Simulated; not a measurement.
Isomers of C4H7N, relaxed with PBE0-D4/def2-TZVP; electronic energies, one conformer each and not always the lowest. Functionals use def2-TZVPP; CBS adds triple-zeta CCSD(T) − MP2 to the MP2 limit of def2-TZVPP and def2-QZVPP.

Order them by energy at frozen-core CCSD(T)/CBS, lowest first. (Estimate.)
A. `CC1(C)C=N1`
B. `CC(C)C#N`
C. `CC1=NC1C`
D. `C=NC(=C)C`
E. `CCC1=NC1`

B (0.0 kcal/mol), D (25.8 kcal/mol), C (37.4 kcal/mol), E (40.6 kcal/mol), A (41.8 kcal/mol).

How do ωB97M-V, PBE0-D4, B2PLYP, B3LYP place them (kcal/mol, against `CC(C)C#N`)? (Estimate.)

The calculation gave: 
```
      isomer  ωB97M-V  PBE0-D4  B2PLYP  B3LYP
  `CCC1=NC1`     38.9     35.1    41.1   39.1
 `C=NC(=C)C`     25.2     22.6    25.7   22.5
  `CC1=NC1C`     35.6     31.4    37.7   35.6
`CC1(C)C=N1`     40.6     37.5    43.5   42.2
```

B3LYP here is the variant with VWN-RPA as its local correlation; programs differ in this.

Wall-clock times of runs on species here: PBE0-D4/def2-TZVP vibrational analysis (2 runs), 1.7 to 2.1 min each. They ran on 4 threads of Intel Xeon 6975P-C or Intel Xeon Platinum 8488C. Shared hosts; development build.
